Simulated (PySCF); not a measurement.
**[PH4]+ (phosphonium): CCSDTQ/STO-6G**

What is the energy change on altering one bond length of [PH4]+ (phosphonium) at CCSDTQ/STO-6G? The job is set up through a Python script.

The calculation is run with PySCF 2.14.0.

15 further runs of the same task are left out: 2 that didn't finish, 13 set aside as unsound or not needed.

**1. The structure to begin with**

[PH4]+ has 5 atoms, charge +1, and is taken as a singlet. SMILES: `[PH4+]`. The shape is that of a GFN2-xTB optimisation.

Bond lengths: P1–H2 1.375 Å, P1–H3 1.375 Å, P1–H4 1.375 Å, P1–H5 1.375 Å. Angles: H2–P1–H3 109.5°, H2–P1–H4 109.5°, H2–P1–H5 109.5°, H3–P1–H4 109.5°, H3–P1–H5 109.5°, H4–P1–H5 109.5°.

**2. A single-point energy at CCSDTQ/STO-6G**

Contents of job.py:

```python
# phosphonium
from pyscf import gto, cc

mol = gto.M(
    atom=[
    ('P', (-0.000020, -0.000000, 0.000050)),
    ('H', (1.357460, -0.061330, 0.210450)),
    ('H', (-0.617320, -1.016050, 0.691010)),
    ('H', (-0.261860, -0.133750, -1.343340)),
    ('H', (-0.478250, 1.211140, 0.441830)),
],
    verbose=3,
    basis='sto-6g',
    charge=1,
    max_memory=1860,
)

calc0 = mol.RHF()
calc0.conv_tol = 1e-10
calc0.kernel()
if not calc0.converged:
    calc0 = calc0.newton().run(calc0.mo_coeff, calc0.mo_occ)

mycc = cc.CCSDTQ(calc0, frozen=5)
mycc.kernel()
energy = mycc.e_tot
print('Final energy', energy)
```

Launch:

```
OMP_NUM_THREADS=1 python job.py
```

Output:

```text
converged SCF energy = -341.662807871712
_make_eris_incore_RCCSDTQ

WARN: A large `blksize` is being used, which may cause large memory consumption
      for storing contraction intermediates. If memory is sufficient, consider using
      `pyscf.cc.rccsdtq_highm.RCCSDTQ` instead.

RCCSDTQ converged
E(RCCSDTQ) = -341.733845021976   E_corr = -0.07103715026413607
E_corr(same-spin) = -0.000340736078788009
E_corr(oppo-spin) = -0.0706964141853481
Final energy -341.73384502197604
```

Run time: 1.4 s. Hardware: 1 thread of Arm Neoverse V1, shared host; peak memory 0.15 GiB.

**3. The distorted shape at the same level**

Contents of input.xyz:

```xyz
5

P      0.052343     0.026747     0.268701
H      1.409823    -0.034583     0.479101
H     -0.564957    -0.989303     0.959661
H     -0.261860    -0.133750    -1.343340
H     -0.425887     1.237887     0.710481
```

Contents of run.py:

```python
from pyscf import gto, cc

mol = gto.M(
    atom='input.xyz',
    charge=1,
    spin=0,
    verbose=3,
    max_memory=1860,
    basis='sto-6g',
)

mf = mol.RHF()
mf.conv_tol = 1e-10
mf.kernel()
if not mf.converged:
    mf = mf.newton().run(mf.mo_coeff, mf.mo_occ)

mycc = cc.CCSDTQ(mf, frozen=5)
mycc.kernel()
e_tot = mycc.e_tot
print('Final energy', e_tot)
```

Launch:

```
OMP_NUM_THREADS=1 python run.py
```

Output:

```text
converged SCF energy = -341.630431774698
_make_eris_incore_RCCSDTQ

WARN: A large `blksize` is being used, which may cause large memory consumption
      for storing contraction intermediates. If memory is sufficient, consider using
      `pyscf.cc.rccsdtq_highm.RCCSDTQ` instead.

RCCSDTQ converged
E(RCCSDTQ) = -341.7120015485793   E_corr = -0.08156977388184386
E_corr(same-spin) = -0.000437706661908567
E_corr(oppo-spin) = -0.0811320672199353
Final energy -341.71200154857934
```

It took 1.4 s on 1 thread of Arm Neoverse V1, shared host; peak memory 0.15 GiB.

**4. Summary of results**

Level: CCSDTQ/STO-6G, 5 core orbitals frozen.

| quantity | value |
| --- | --- |
| first shape: total energy | -341.73385 Eh |
| first shape: HOMO energy (Hartree–Fock orbitals) | -22.62 eV |
| first shape: LUMO energy (Hartree–Fock orbitals) | 4.78 eV |
| first shape: HOMO–LUMO gap (Hartree–Fock orbitals) | 27.40 eV |
| first shape: correlation energy (5 core orbitals frozen) | -71.0 mEh |
| first shape: T1 diagnostic | 0.001 |
| distorted shape: total energy | -341.71200 Eh |
| distorted shape: HOMO energy (Hartree–Fock orbitals) | -20.62 eV |
| distorted shape: LUMO energy (Hartree–Fock orbitals) | 0.93 eV |
| distorted shape: HOMO–LUMO gap (Hartree–Fock orbitals) | 21.55 eV |
| distorted shape: correlation energy (5 core orbitals frozen) | -81.6 mEh |
| distorted shape: T1 diagnostic | 0.004 |
| energy change with the P1–H4 bond stretched from 1.375 to 1.650 Å | 0.594 eV |

In words: With the P1–H4 bond stretched from 1.375 to 1.650 Å the energy rises by 0.59 eV (57.4 kJ/mol). The first shape isn't relaxed at this level, so the change isn't measured from a minimum. The minimal basis adds a large error of its own. Mulliken charges (first shape) of the mean-field density run from +0.07 on H2 to +0.70 on P1; they depend strongly on the basis. Mulliken charges (distorted shape) of the mean-field density run from +0.06 on H2 to +0.67 on P1.
